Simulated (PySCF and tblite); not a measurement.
Results of a calculation; reference values are marked as such.
Conformer ensemble of C3H4O2, numbered as in [CH2:1]=[CH:2][O:3][CH:4]=[O:5]

Level: PBE0-D3(BJ)/def2-TZVP//PBE0-D3(BJ)/def2-SVP, thermal terms from GFN2-xTB, symmetry numbers and mirror pairs counted. Conformers within 4 kcal/mol (GFN2-xTB free energy) were kept, 5 at most. GIAO shieldings: PBE0/pcSseg-1. Shifts are against TMS (¹H), TMS (¹³C) at the same level; of two unlike H on one atom, a is the less shielded. Codes: tblite and PySCF.

Torsions listed: C1–C2–O3–C4, C2–O3–C4–O5.

```
conformer     shape  symmetry  E(GFN2) kcal/mol  E(DFT) kcal/mol  G(298.15 K) kcal/mol  weight %  dipole D
        1  180°, 0°        Cs              0.00             0.00                  0.00      99.2      1.63
        2    0°, 0°        Cs              1.01             2.84                  2.84       0.8      1.75
```

Weights (%) against temperature:

```json
{"T (K)": "150", "1": "100.0", "2": "0.0", "S(mix) cal/mol/K": "0.00"}
{"T (K)": "200", "1": "99.9", "2": "0.1", "S(mix) cal/mol/K": "0.01"}
{"T (K)": "250", "1": "99.7", "2": "0.3", "S(mix) cal/mol/K": "0.04"}
{"T (K)": "298.15", "1": "99.2", "2": "0.8", "S(mix) cal/mol/K": "0.10"}
{"T (K)": "400", "1": "97.3", "2": "2.7", "S(mix) cal/mol/K": "0.24"}
```

Averaged shifts at 298.15 K. ¹H: 7.80 (H2, 1H), 7.72 (H4, 1H), 5.24 (H1a, 1H), 4.88 (H1b, 1H) ppm. ¹³C: 159.7 (C4), 146.5 (C2), 103.5 (C1) ppm.

Coordinates of conformer 1 (Å):

```xyz
9

C    -1.707    0.462    0.039
C    -0.559   -0.161   -0.200
O     0.621    0.542   -0.217
C     1.762   -0.129   -0.452
O     1.857   -1.301   -0.658
H    -2.637   -0.108    0.051
H    -1.743    1.538    0.225
H    -0.452   -1.231   -0.393
H     2.605    0.590   -0.422
```

Coordinates of conformer 2 (Å):

```xyz
9

C    -1.359    0.252    0.219
C    -0.589   -0.509   -0.557
O     0.752   -0.786   -0.442
C     1.540   -0.301    0.528
O     1.222    0.427    1.418
H    -2.412    0.339   -0.054
H    -0.988    0.778    1.096
H    -0.976   -1.031   -1.436
H     2.564   -0.696    0.363
```

Shifts are unscaled: against experiment ¹³C can be off by 15 ppm or more and ¹H by 0.8 ppm.

Search and properties took 22 s on 1 thread of Arm Neoverse V2, shared host (rough), launched as `OMP_NUM_THREADS=1 python ens_run.py task.json out`.
